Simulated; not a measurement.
# Molecular dynamics of C$_{2}$H$_{10}$Si

The input (input.yaml):

```yaml
crystal:
  periodic: [false, false, false]
  atoms:
    - { symbol: Si, position_ang: [-0.6089, -0.5391, -0.1916] }
    - { symbol: H, position_ang: [1.1735, -0.7613, -0.7496] }
    - { symbol: H, position_ang: [-0.8171, -1.5315, -1.231] }
    - { symbol: H, position_ang: [-2.0072, -0.0969, 0.103] }
    - { symbol: C, position_ang: [0.0782, -0.8917, 1.5339] }
    - { symbol: H, position_ang: [0.8919, 0.1673, -0.8953] }
    - { symbol: C, position_ang: [0.1316, 1.3474, -0.9674] }
    - { symbol: H, position_ang: [-0.7275, -0.9732, 2.255] }
    - { symbol: H, position_ang: [0.629, -1.8249, 1.5569] }
    - { symbol: H, position_ang: [0.747, -0.1092, 1.8763] }
    - { symbol: H, position_ang: [-0.7248, 1.9978, -0.7806] }
    - { symbol: H, position_ang: [0.9634, 1.8395, -0.4625] }
    - { symbol: H, position_ang: [0.2709, 1.3756, -2.047] }
magnetization:
  spin_polarized: true
basis:
  gaussian: { orbitals: "6-31G" }
hamiltonian:
  xc: pbe
  dispersion: d4
md:
  timestep: 0.5
  n_steps: 150
  ensemble: nve
  temperature: 600.0
  initial_velocities: maxwell_boltzmann
  seed: 41328
```

Run as:

```bash
$ dft run input.yaml --threads 1 --pin off --max-ram 2048MiB --backend cpu --events-out ev --progress --plain --runs-dir out
```

It starts from a rough guess of a transition structure, not a stationary point.

Output, in part (step lines, the closing report, with atoms numbered from 0):

```
md step     0: t =     0.00 fs  T =   600.0 K  F+E_penalty+E_count = -10101.97695748 eV  E_kin = 0.853116 eV  conserved = -10101.12384149 eV  (25 SCF iters)
[... lines left out ...]
Total energy: -10104.00550894 eV, -371.3153537125 hartree
Atom 0 at    -0.864469    -0.281854    -0.196461 Å, force    -0.593229    -1.481747     1.201351 eV/Å
Atom 1 at     9.138866    -5.381194    -3.625940 Å, force    -0.214030     4.340522     0.300572 eV/Å
Atom 2 at    -0.847461    -1.301925    -1.516562 Å, force     0.171160     0.813892     1.511139 eV/Å
Atom 3 at    -2.374161    -0.252929     0.410888 Å, force     0.955663    -0.073808    -0.891063 eV/Å
Atom 4 at     0.043135    -0.767517     1.606842 Å, force    -0.145147    -0.578168    -0.087147 eV/Å
Atom 5 at     9.171253    -6.038161    -3.671433 Å, force     0.214014    -4.340518    -0.300572 eV/Å
Atom 6 at    -0.412308     1.467245    -0.660725 Å, force     0.232962     0.824999    -1.287691 eV/Å
Atom 7 at    -0.847789    -0.907314     2.304118 Å, force     0.918255     0.186666    -0.569455 eV/Å
Atom 8 at     0.543862    -1.784317     1.510868 Å, force    -0.268715     0.940135     0.178400 eV/Å
Atom 9 at     0.779534    -0.019978     2.094865 Å, force    -1.007600    -0.833346    -1.076444 eV/Å
Atom 10 at    -1.228541     2.058233    -0.320863 Å, force    -1.086722     0.956891     0.903188 eV/Å
Atom 11 at     0.489155     1.882299    -0.221433 Å, force     0.534007    -0.153936     0.318727 eV/Å
Atom 12 at    -0.406082     1.753315    -1.727273 Å, force     0.289381    -0.601582    -0.201006 eV/Å
Dipole moment:     0.123024     0.140615     0.025877 e Å
```

The steps, from the saved trajectory:

| time (fs) | T (K) | potential energy less start (eV) | conserved less start (meV/atom) |
| --- | --- | --- | --- |
| 0.0 | 600 | 0.000 | 0.00 |
| 2.5 | 810 | -0.299 | -0.06 |
| 5.0 | 1256 | -0.935 | -0.17 |
| 7.5 | 1594 | -1.412 | 0.16 |
| 10.0 | 2023 | -2.025 | -0.11 |
| 12.5 | 1980 | -1.954 | 0.56 |
| 15.0 | 2110 | -2.146 | 0.07 |
| 17.5 | 2218 | -2.300 | 0.07 |
| 20.0 | 2215 | -2.292 | 0.31 |
| 22.5 | 2345 | -2.485 | -0.26 |
| 25.0 | 2104 | -2.135 | 0.35 |
| 27.5 | 2289 | -2.405 | -0.26 |
| 30.0 | 2293 | -2.411 | -0.28 |
| 32.5 | 2221 | -2.303 | 0.15 |
| 35.0 | 2248 | -2.347 | -0.32 |
| 37.5 | 2212 | -2.298 | -0.45 |
| 40.0 | 1966 | -1.937 | 0.34 |
| 42.5 | 2166 | -2.231 | -0.38 |
| 45.0 | 2122 | -2.168 | -0.29 |
| 47.5 | 1946 | -1.910 | 0.33 |
| 50.0 | 2182 | -2.254 | -0.34 |
| 52.5 | 2027 | -2.026 | 0.23 |
| 55.0 | 2100 | -2.132 | 0.11 |
| 57.5 | 2149 | -2.202 | 0.02 |
| 60.0 | 2181 | -2.242 | 0.44 |
| 62.5 | 2246 | -2.339 | 0.12 |
| 65.0 | 2272 | -2.377 | 0.04 |
| 67.5 | 2171 | -2.227 | 0.53 |
| 70.0 | 2224 | -2.309 | -0.04 |
| 72.5 | 2086 | -2.110 | 0.19 |
| 75.0 | 2029 | -2.029 | 0.27 |

All steps were run. The conserved energy stayed within 0.65 meV per atom of its start (net change 0.27 meV per atom), so the integration is sound. The system heated up, since it started high on the potential surface and ran downhill. A run of 0.075 ps of so small a system gives no equilibrium averages. The orbitals stay closed-shell, which can raise the energy where a bond breaks towards radicals; this wasn't checked here. Limits of this set-up: no polarisation functions.

The step under study would form Si1–C7, H2–H6 and break Si1–H2, H6–C7. These pairs go: Si1–C7 2.17 → 1.87 Å, H2–H6 0.98 → 0.66 Å, Si1–H2 1.88 → 11.74 Å, H6–C7 1.41 → 12.54 Å. In the last frame they stand as after the step (other bonds may differ from the relaxed reactants and products). It ends as C2H8Si + H2. Pairs count as bonded within 1.25 times the sum of covalent radii (0.12 Å more for H–H).

Last frame:

```xyz
13
Properties=species:S:1:pos:R:3
Si -0.865 -0.282 -0.197
H 9.139 -5.381 -3.626
H -0.848 -1.302 -1.517
H -2.374 -0.253 0.411
C 0.043 -0.767 1.607
H 9.171 -6.038 -3.671
C -0.412 1.467 -0.661
H -0.848 -0.907 2.304
H 0.544 -1.784 1.511
H 0.779 -0.020 2.095
H -1.228 2.058 -0.321
H 0.489 1.882 -0.221
H -0.406 1.753 -1.727
```

Time of the run: 9.3 min on 1 thread of Intel(R) Xeon(R) Platinum 8259CL CPU @ 2.50GHz (Skylake/Cascade Lake), on a shared host, peak memory 0.14 GiB.
